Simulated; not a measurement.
Molecule: sum formula BNH₂F, net charge 0, doublet state. It need not be the lowest isomer of its formula. SMILES: N[B]F
Geometry from a B3LYP-D3(BJ)/def2-TZVP optimisation:
```xyz
5

B      0.1684     0.1379    -0.4888
F      1.1270    -0.4449     0.2227
N     -1.1090     0.3499     0.0053
H     -1.8323     0.7908    -0.5344
H     -1.3894     0.0740     0.9376
```
Charge 0, spin multiplicity 2.


Quantity: enthalpy of formation at 298 K (from the atomisation energy, B3LYP-D3(BJ)/def2-TZVP harmonic zero-point and thermal terms from the program, and the atoms' enthalpies of formation in the G2/97 table, which holds older values for B and Si; no spin-orbit terms, and no core term in the frozen-core levels), in kcal/mol. Cores are frozen in the correlated levels unless marked. Open shells are spin-unrestricted. Spin-orbit coupling is left out. Non-relativistic. The coupled-cluster limit lacks core correlation, which all-electron functionals hold. CBS marks a two-point X^-3 extrapolation of the correlation energy; Hartree-Fock from the larger set (for Q and 5 zeta extrapolated as (X+1)exp(-9√X)).

```tsv
level	program	enthalpy of formation at 298 K (kcal/mol)	minus last row
SVWN5/def2-TZVPD	unnamed code	-134.9	-78.1
PBE0/def2-TZVP	unnamed code	-61.5	-4.7
LC-wPBE/def2-TZVPD	unnamed code	-63.7	-6.9
RPA@PBE/cc-pVQZ	unnamed code	-29.7	27.1
CCSD/cc-pVDZ	unnamed code	-7.3	49.5
CCSD/cc-pVTZ	unnamed code	-36.0	20.8
CCSD(T)/CBS(cc-pVQZ,cc-pV5Z)	unnamed code	-56.8	0.0
```
